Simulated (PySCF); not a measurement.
Oxalyl fluoride, C2F2O2.
SMILES with atom numbers: `[O:1]=[C:2]([F:3])[C:4](=[O:5])[F:6]`

Torsions of this conformer, `[O:1]=[C:2]([F:3])[C:4](=[O:5])[F:6]`: O1–C2–C4–O5 -179°.

The closed-shell ground state was solved at several levels (PySCF, density fitting, gas phase, non-relativistic). One conformer (not necessarily the lowest) at the PBE0-D3(BJ)/def2-SVP geometry, without solvent, vibrations or thermal averaging. The dipole stays under 0.02 D at every level.

```json
{"level": "PBE0/pcSseg-1", "basis functions": "102", "total energy (Eh)": "-425.8760", "HOMO (eV)": "-9.70", "LUMO (eV)": "-3.25", "gap (eV)": "6.45"}
{"level": "B3LYP/pcJ-1", "basis functions": "162", "total energy (Eh)": "-426.3413", "HOMO (eV)": "-9.43", "LUMO (eV)": "-3.51", "gap (eV)": "5.92"}
{"level": "mPW1PW91/pcSseg-2", "basis functions": "216", "total energy (Eh)": "-426.4095", "HOMO (eV)": "-9.77", "LUMO (eV)": "-3.35", "gap (eV)": "6.42"}
```

(1) What might CAM-B3LYP/def2-SVPD (132 basis functions) give for the same quantities?

(2) Over all these levels, which gives the widest orbital gap and which the narrowest?

## Answers

(1) Total energy -425.9187 Eh, HOMO -11.36 eV, LUMO -2.26 eV, gap 9.10 eV.

(2) CAM-B3LYP/def2-SVPD (range-separated hybrid) has the widest, 9.10 eV, and B3LYP/pcJ-1 (global hybrid, 20 % exact exchange) the narrowest, 5.92 eV. Functional and basis both differ between the two, so the spread mixes both effects.

Wall times with 6 atoms in the input: PBE0/pcSseg-1 NMR shielding, 6.5 s; mPW1PW91/pcSseg-2 NMR shielding, 13 s; B3LYP/pcJ-1 indirect spin-spin coupling, 14 s; TDDFT CAM-B3LYP/def2-SVPD, 26 s. They ran on one thread of Arm Neoverse V1. The times give a sense of scale, and aren't a controlled comparison. The hosts were shared, so the times are rough.
